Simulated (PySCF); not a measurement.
# Field gradients at the hydrogen positions

Compound: benzyl fluoride, C7H7F.
Z-matrix (Å and degrees, PBE0-D3(BJ)/def2-SVP geometry), rows numbered from 1:
```
F 
C   1  1.3690
C   2  1.5029  1  111.73
C   3  1.3990  2  120.02  1  -179.95
C   4  1.3919  3  120.37  2   179.99
C   5  1.3956  4  120.16  3    -0.00
C   6  1.3927  5  119.60  4     0.00
C   7  1.3949  6  120.28  5    -0.00
H   2  1.1047  1  108.43  3  -121.68
H   2  1.1047  1  108.43  3   121.68
H   4  1.0943  3  119.93  2    -0.02
H   5  1.0927  4  119.77  3   179.99
H   6  1.0924  5  120.15  4  -179.99
H   7  1.0927  6  120.07  5  -179.99
H   8  1.0910  3  118.98  2    -0.00
```

Level: PBE0/pcSseg-1 (PySCF, non-relativistic); Q(2H) = 0.00286 b; rigid geometry, the same for H and D, with no vibrational averaging.

**Question.** What are Vzz, η and χzz (234.96 MHz × Q × Vzz) at all hydrogens?

**Answer.** 
```csv
atom,bonded to,bond length (Å),Vzz (au),η,χzz (kHz)
H9,C2,1.105,0.2712,0.09,182
H10,C2,1.105,0.2712,0.09,182
H11,C4,1.094,0.3010,0.08,202
H12,C5,1.093,0.3039,0.07,204
H13,C6,1.092,0.3048,0.07,205
H14,C7,1.093,0.3038,0.06,204
H15,C8,1.091,0.3028,0.06,203
```

**Question.** How does χzz go with the bond length over the 7 C–H bonds?

**Answer.** A straight-line fit has a slope of -17.5 kHz for each 0.01 Å, with a correlation coefficient of -0.99, over lengths from 1.091 to 1.105 Å. The longer bonds have the smaller couplings here.

The structure is a single PBE0-D3(BJ)/def2-SVP conformer in the gas phase; no vibrational or solvent corrections. With so small a basis the couplings can be 20 % off.

The run behind these numbers computed NMR shieldings as well. Hardware: one thread of an Arm Neoverse V1, on a shared host. Cost: 20 s of wall time.
